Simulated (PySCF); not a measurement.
# SiH2F2 (SiF2H2) at 6 levels

Wanted: a comparison of 6 runs (B2PLYP/STO-6G, M06-2X/STO-6G, BCCD(T)/STO-6G, CCSDT(Q)/STO-6G, NEVPT2(2,2)/STO-6G, QCISD(T)/STO-6G) of SiH2F2 (SiF2H2). Input form: a Python script.

The calculation is run with PySCF 2.14.0.

5 further runs of the same task are left out: 5 set aside as unsound or not needed.

### 1 Starting point

SiH2F2: 5 atoms, total charge 0, spin state singlet. SMILES: `[H][Si]([H])(F)F`. Geometry: relaxed at GFN2-xTB.

Bond lengths: Si1–F2 1.594 Å, Si1–F3 1.594 Å, Si1–H4 1.442 Å, Si1–H5 1.443 Å. Angles: F2–Si1–F3 103.0°, F2–Si1–H4 107.9°, F2–Si1–H5 107.9°, F3–Si1–H4 107.9°, F3–Si1–H5 108.0°, H4–Si1–H5 120.8°.

### 2 A single-point energy at B2PLYP/STO-6G (run 1)

input.py reads:

```python
from pyscf import gto, dft, mp

mol = gto.M(
    atom='''
Si      -0.091360       0.000560      -0.064290
F        0.009240      -0.018840       1.526500
F        1.436020       0.010630      -0.519740
H       -0.680140       1.257800      -0.455540
H       -0.673740      -1.250150      -0.486920
''',
    basis='sto-6g',
    charge=0,
    max_memory=1860,
    verbose=3,
)

calc0 = dft.RKS(mol, xc='0.53*HF + 0.47*B88, 0.73*LYP')
calc0.conv_tol = 1e-10
calc0.grids.level = 5
calc0.kernel()
if not calc0.converged:
    calc0 = calc0.newton().run(calc0.mo_coeff, calc0.mo_occ)

pt = mp.MP2(calc0, frozen=7).run()
e_tot = calc0.e_tot + 0.27 * pt.e_corr
print('PT2 part  %.8f' % (0.27 * pt.e_corr))
print('Final energy', e_tot)
```

Run with:

```
$ OMP_NUM_THREADS=1 python input.py
```

The program printed:

```text
converged SCF energy = -487.911075998669
E(RMP2) = -488.002902492374  E_corr = -0.0918264937047976
E(SCS-RMP2) = -488.009592409602  E_corr = -0.0985164109325564
PT2 part  -0.02479315
Final energy -487.93586915196937
```

It took 3.6 s on 1 thread of Intel Xeon Platinum 8488C (Sapphire Rapids), shared host; peak memory 0.21 GiB.

### 3 The energy at M06-2X/STO-6G (run 2)

run.py reads:

```python
from pyscf import gto, dft

mol = gto.M(
    atom='''
Si  -0.091360   0.000560  -0.064290
F    0.009240  -0.018840   1.526500
F    1.436020   0.010630  -0.519740
H   -0.680140   1.257800  -0.455540
H   -0.673740  -1.250150  -0.486920
''',
    basis='sto-6g',
    verbose=3,
    max_memory=1860,
    charge=0,
)

mf = dft.RKS(mol)
mf.xc = 'm06-2x'
mf.grids.level = 5
mf.conv_tol = 1e-10
mf.kernel()
if not mf.converged:
    mf = mf.newton().run(mf.mo_coeff, mf.mo_occ)

energy = mf.e_tot
print(f'total energy: {energy:.8f} hartree')
```

Run with:

```
$ OMP_NUM_THREADS=1 python run.py
```

The program printed:

```text
converged SCF energy = -488.220378148686
total energy: -488.22037815 hartree
```

Wall time 4.5 s (1 thread of Intel Xeon Platinum 8488C (Sapphire Rapids), shared host); peak memory 0.21 GiB.

### 4 A single-point energy at BCCD(T)/STO-6G (run 3)

run.py reads:

```python
# SiF2H2
from pyscf import gto, cc
from pyscf.cc.bccd import bccd_kernel_

mol = gto.M(
    atom=[
    ('Si', (-0.091360, 0.000560, -0.064290)),
    ('F', (0.009240, -0.018840, 1.526500)),
    ('F', (1.436020, 0.010630, -0.519740)),
    ('H', (-0.680140, 1.257800, -0.455540)),
    ('H', (-0.673740, -1.250150, -0.486920)),
],
    basis='sto-6g',
    max_memory=1860,
    verbose=3,
)

mf = mol.RHF()
mf.conv_tol = 1e-10
mf.kernel()
if not mf.converged:
    mf = mf.newton().run(mf.mo_coeff, mf.mo_occ)

mycc = cc.CCSD(mf, frozen=7).run()
mycc = bccd_kernel_(mycc, diis=True)
e_t = mycc.ccsd_t()
etot = mycc.e_tot + e_t
print('E = %.10f Eh' % etot)
```

Run with:

```
$ OMP_NUM_THREADS=1 python run.py
```

The program printed:

```text
converged SCF energy = -487.015052715018
E(CCSD) = -487.0982166129064  E_corr = -0.08316389788807697
BCCD loop starts.

******** <class 'pyscf.cc.ccsd.CCSD'> ********
CC2 = 0
CCSD nocc = 10, nmo = 14
frozen orbitals 7
max_cycle = 50
direct = 0
conv_tol = 1e-07
conv_tol_normt = 1e-05
diis_space = 6
diis_start_cycle = 0
diis_start_energy_diff = 1e+09
Init E_corr(CCSD) = -0.0822731976405171
cycle = 1  E_corr(CCSD) = -0.0893123870091676  dE = -0.00703918937  norm(t1,t2) = 0.0431292
cycle = 2  E_corr(CCSD) = -0.0864819919257835  dE = 0.00283039508  norm(t1,t2) = 0.00851785
cycle = 3  E_corr(CCSD) = -0.0867817949459179  dE = -0.00029980302  norm(t1,t2) = 0.00444571
cycle = 4  E_corr(CCSD) = -0.0865457988256607  dE = 0.00023599612  norm(t1,t2) = 0.00146641
cycle = 5  E_corr(CCSD) = -0.0865451204088157  dE = 6.78416845e-07  norm(t1,t2) = 0.000250835
cycle = 6  E_corr(CCSD) = -0.086551097124555  dE = -5.97671574e-06  norm(t1,t2) = 0.000117196
cycle = 7  E_corr(CCSD) = -0.0865529744610311  dE = -1.87733648e-06  norm(t1,t2) = 2.54869e-05
cycle = 8  E_corr(CCSD) = -0.0865533032685491  dE = -3.28807518e-07  norm(t1,t2) = 7.62742e-06
cycle = 9  E_corr(CCSD) = -0.0865533224688385  dE = -1.92002894e-08  norm(t1,t2) = 2.59416e-06
CCSD converged
E(CCSD) = -487.0974674710184  E_corr = -0.08655332246883851
BCC iter:    0  E:    -487.097467471018  dE:    7.491e-04  |t1|:    5.935e-03

******** <class 'pyscf.cc.ccsd.CCSD'> ********
CC2 = 0
CCSD nocc = 10, nmo = 14
frozen orbitals 7
max_cycle = 50
direct = 0
conv_tol = 1e-07
conv_tol_normt = 1e-05
diis_space = 6
diis_start_cycle = 0
diis_start_energy_diff = 1e+09
Init E_corr(CCSD) = -0.0861082637481407
cycle = 1  E_corr(CCSD) = -0.0854040115281198  dE = 0.00070425222  norm(t1,t2) = 0.00527734
cycle = 2  E_corr(CCSD) = -0.0856927174466354  dE = -0.000288705919  norm(t1,t2) = 0.000963641
cycle = 3  E_corr(CCSD) = -0.0856757530548144  dE = 1.69643918e-05  norm(t1,t2) = 0.000431859
cycle = 4  E_corr(CCSD) = -0.0857094631208078  dE = -3.3710066e-05  norm(t1,t2) = 0.000132959
cycle = 5  E_corr(CCSD) = -0.085710849012606  dE = -1.3858918e-06  norm(t1,t2) = 1.80025e-05
cycle = 6  E_corr(CCSD) = -0.0857112152365451  dE = -3.66223939e-07  norm(t1,t2) = 7.31017e-06
cycle = 7  E_corr(CCSD) = -0.0857112344807889  dE = -1.92442438e-08  norm(t1,t2) = 2.06346e-06
CCSD converged
E(CCSD) = -487.0975411592748  E_corr = -0.08571123448078892
BCC iter:    1  E:    -487.097541159275  dE:   -7.369e-05  |t1|:    1.478e-04

******** <class 'pyscf.cc.ccsd.CCSD'> ********
CC2 = 0
CCSD nocc = 10, nmo = 14
frozen orbitals 7
max_cycle = 50
direct = 0
conv_tol = 1e-07
conv_tol_normt = 1e-05
diis_space = 6
diis_start_cycle = 0
diis_start_energy_diff = 1e+09
Init E_corr(CCSD) = -0.0857211551306112
cycle = 1  E_corr(CCSD) = -0.0857393763472653  dE = -1.82212167e-05  norm(t1,t2) = 0.000130428
cycle = 2  E_corr(CCSD) = -0.085731085227725  dE = 8.29111954e-06  norm(t1,t2) = 2.4937e-05
cycle = 3  E_corr(CCSD) = -0.0857318060729426  dE = -7.20845218e-07  norm(t1,t2) = 1.33894e-05
cycle = 4  E_corr(CCSD) = -0.0857310471480052  dE = 7.58924937e-07  norm(t1,t2) = 4.7286e-06
cycle = 5  E_corr(CCSD) = -0.08573107712044  dE = -2.99724348e-08  norm(t1,t2) = 9.17811e-07
CCSD converged
E(CCSD) = -487.0975388616682  E_corr = -0.08573107712043997
BCC iter:    2  E:    -487.097538861668  dE:    2.298e-06  |t1|:    1.611e-06
CCSD(T) correction = -0.00388604751635984
E = -487.1014249092 Eh
```

Wall time 1.8 s (1 thread of Intel Xeon Platinum 8488C (Sapphire Rapids), shared host); peak memory 0.12 GiB.

Runs 4 to 5 aren't shown in full; the table further down has their settings and results.

### 5 A single-point energy at QCISD(T)/STO-6G (run 6)

start.xyz reads:

```xyz
5

Si    -0.091360     0.000560    -0.064290
F      0.009240    -0.018840     1.526500
F      1.436020     0.010630    -0.519740
H     -0.680140     1.257800    -0.455540
H     -0.673740    -1.250150    -0.486920
```

calc.py reads:

```python
# SiF2H2
from pyscf import gto, scf, cc

mol = gto.M(
    atom='start.xyz',
    verbose=3,
    max_memory=1860,
    basis='sto-6g',
)

hf = scf.RHF(mol)
hf.conv_tol = 1e-10
hf.kernel()
if not hf.converged:
    hf = hf.newton().run(hf.mo_coeff, hf.mo_occ)

mycc = cc.QCISD(hf, frozen=7)
mycc.kernel()
e_t = mycc.qcisd_t()
etot = mycc.e_tot + e_t
print('Final energy', etot)
```

Run with:

```
$ OMP_NUM_THREADS=1 python calc.py
```

The program printed:

```text
converged SCF energy = -487.015052715018
E(QCISD) = -487.0990230767453  E_corr = -0.08397036172694018
QCISD(T) correction = -0.00284441851532493
Final energy -487.1018674952606
```

Wall time 1.3 s (1 thread of Intel Xeon Platinum 8488C (Sapphire Rapids), shared host); peak memory 0.097 GiB.

### 6 Overview of the runs

| run | level | frozen core orbitals | integration grid | energy (Eh) | dipole moment (D) of the reference | HOMO energy (eV) | LUMO energy (eV) | wall time |
| --- | --- | --- | --- | --- | --- | --- | --- | --- |
| 1 | B2PLYP/STO-6G | 7 | 5 | -487.935869 | 1.49 | -7.45 | 9.50 | 3.6 s |
| 2 | M06-2X/STO-6G | – | 5 | -488.220378 | 1.30 | -7.44 | 8.67 | 4.5 s |
| 3 | BCCD(T)/STO-6G | 7 | – | -487.101425 | – | – | – | 1.8 s |
| 4 | CCSDT(Q)/STO-6G | 7 | – | -487.102084 | 1.83 | -10.69 | 12.67 | 4.5 s |
| 5 | NEVPT2(2,2)/STO-6G | – | – | -487.085758 | 1.83 | -10.69 | 12.67 | 1.5 s |
| 6 | QCISD(T)/STO-6G | 7 | – | -487.101867 | 1.83 | -10.69 | 12.67 | 1.3 s |

### 7 Summary of results

| quantity | value |
| --- | --- |
| run 6: total energy | -487.10187 Eh |
| run 6: dipole moment (Hartree–Fock density) | 1.83 D |
| run 6: HOMO energy (Hartree–Fock orbitals) | -10.69 eV |
| run 6: LUMO energy (Hartree–Fock orbitals) | 12.67 eV |
| run 6: HOMO–LUMO gap (Hartree–Fock orbitals) | 23.36 eV |
| run 6: correlation energy (7 core orbitals frozen) | -86.8 mEh |
| run 6: (T) correction | -2.84 mEh |
| run 6: T1 diagnostic | 0.010 |

What this shows: Totals of different functionals can't be ranked against each other. In runs 1, 2, 3, 4, 5, 6 the basis is minimal, so the values are rough. All runs together took 17 s, the longest 4.5 s.
